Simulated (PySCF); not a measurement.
One of the candidates below gave these computed data.

All candidates are C6H10.

| technique | computed result |
| --- | --- |
| Dipole | 0.65 D [CAM-B3LYP/def2-SVPD] |
| 13C NMR | chemical shifts (computed TMS as zero) by class: 161.2 (1 C), 112.4 (1 C), 36.7 (2 C), 30.7 (2 C) ppm [GIAO PBE0/pcSseg-1] |
| Rotational structure | rotational constants A, B, C: 6.597, 3.307, 2.382 GHz [GFN2-xTB] |
| Triplet | lowest triplet excitation (Tamm–Dancoff): 4.19 eV [TDA CAM-B3LYP/def2-SVPD] |
| Couplings | largest of the computed one-bond spin–spin couplings (means over like bonds): 13C–1H +161.5 (×2), 13C–1H +135.3 (×4), 13C–1H +135.2 (×4), 13C–13C +81.3, 13C–13C +41.6 (×2), 13C–13C +34.0 (×2), 13C–13C +31.8 Hz [B3LYP/pcJ-1, spin–dipole term left out] |
| Polarisability | 68.8 au [CAM-B3LYP/def2-SVPD] |
| UV, first state | lowest singlet excitation: 6.75 eV (184 nm, f = 0.287) [TDDFT CAM-B3LYP/def2-SVPD] |
| 1H NMR | chemical shifts (computed TMS as zero) by class: 5.37 (2 H), 2.46 (4 H), 1.69 (4 H) ppm [GIAO PBE0/pcSseg-1] |

Gas-phase values; electronic properties from PySCF, density fitting. Levels stand in brackets. Isolated species at its GFN2-xTB geometry (one conformer only). NMR classes are plain means over equivalent atoms (diastereotopic ones count apart unless rotation or inversion swaps them), as if these changed places fast.

Question: Which candidate is it?
A. `C=C(C)/C=C\C`
B. `C=C(C)C(=C)C`
C. `C=C=CCCC`
D. `C=C1CCCC1`

Answer: D. It is `C=C1CCCC1`. Numbering: `[CH2:1]=[C:2]1[CH2:3][CH2:4][CH2:5][CH2:6]1`. Its formula, C6H10, gives 2 degrees of unsaturation: 1 ring and 1 π bond in the structure found. 6 carbons fall into 4 classes; from least to most shielded: fully substituted alkene carbon [C2] (161.2 ppm), terminal =CH2 carbon [C1] (112.4 ppm), allylic carbon [C3/C6] (36.7 ppm, 2 C), ring CH2 carbon [C4/C5] (30.7 ppm, 2 C). Hydrogen classes from least to most shielded: 2 H on a terminal =CH2 carbon, C1 (5.37 ppm), 4 H on 2 allylic carbons, C3/C6 (2.46 ppm), 4 H on 2 ring CH2 carbons, C4/C5 (1.69 ppm). The couplings run between: +161.5 Hz, terminal =CH2 carbon [C1] and its hydrogen (with 1 like pair); +135.3 Hz, ring CH2 carbon [C4] and its hydrogen (with 3 like pairs); +135.2 Hz, allylic carbon [C3] and its hydrogen (with 3 like pairs); +81.3 Hz, terminal =CH2 carbon [C1] and fully substituted alkene carbon [C2]; +41.6 Hz, fully substituted alkene carbon [C2] and allylic carbon [C3] (with 1 like pair); +34.0 Hz, allylic carbon [C3] and ring CH2 carbon [C4] (with 1 like pair); +31.8 Hz, ring CH2 carbon [C4] and ring CH2 carbon [C5]. The optimised geometry has point group C2 and is an asymmetric top.

The others, at the same levels:
- `C=C=CCCC` fails: it has 6 carbon classes against 4; its computed 13C shifts are 220.6 (1 C), 96.7 (1 C), 77.4 (1 C), 38.2 (1 C), 30.1 (1 C), 17.2 (1 C) ppm, 1H shifts are 5.36 (1 H), 4.86 (2 H), 1.96 (2 H), 1.40 (2 H), 1.07 (3 H) ppm and rotational constant A is 12.327 GHz (against 6.597 GHz).
- `C=C(C)C(=C)C` fails: it has 3 carbon classes against 4; its computed 13C shifts are 150.5 (2 C), 120.0 (2 C), 23.7 (2 C) ppm, 1H shifts are 5.35 (2 H), 5.29 (2 H), 2.05 (6 H) ppm and rotational constant A is 4.960 GHz (against 6.597 GHz).
- `C=C(C)/C=C\C` fails: it has 6 carbon classes against 4; its computed 13C shifts are 151.6 (1 C), 140.8 (1 C), 132.3 (1 C), 124.9 (1 C), 25.4 (1 C), 17.1 (1 C) ppm, 1H shifts are 6.24 (1 H), 5.82 (1 H), 5.22 (1 H), 5.12 (1 H), 2.18 (3 H), 2.08 (3 H) ppm and smallest rotational constant is 1.828 GHz (against 2.382 GHz).

Each candidate is one conformer, not necessarily the lowest. Dipoles, sizes and rotational constants follow the conformer. The torsions of the flexible species, by atom-mapped SMILES:
- `[CH2:1]=[C:2]=[CH:3][CH2:4][CH2:5][CH3:6]`: C2–C3–C4–C5 112°, C3–C4–C5–C6 179°
- `[CH2:1]=[C:2]([CH3:3])[C:4](=[CH2:5])[CH3:6]`: C1–C2–C4–C5 180°
- `[CH2:1]=[C:2]([CH3:3])/[CH:4]=[CH:5]\[CH3:6]`: C1–C2–C4–C5 176°

The conformers of `C=C1CCCC1` aren't listed.

Time and hardware: 9 timed runs behind this (inputs of 16 atoms) needed 14 to 50 s of wall time each (median 24 s), on one thread of AMD EPYC 7R43 or Intel Xeon at 2.7 GHz (where recorded). Of these: PBE0/pcSseg-1 NMR shielding (4 runs), 14 to 46 s each; TDDFT CAM-B3LYP/def2-SVPD, 30 s; TDDFT PBE0/def2-SVPD (2 runs), 23 to 50 s each; B3LYP/pcJ-1 indirect spin-spin coupling, 50 s. The times give a sense of scale, and aren't a controlled comparison. Some hosts were shared with other jobs, which can slow a run.
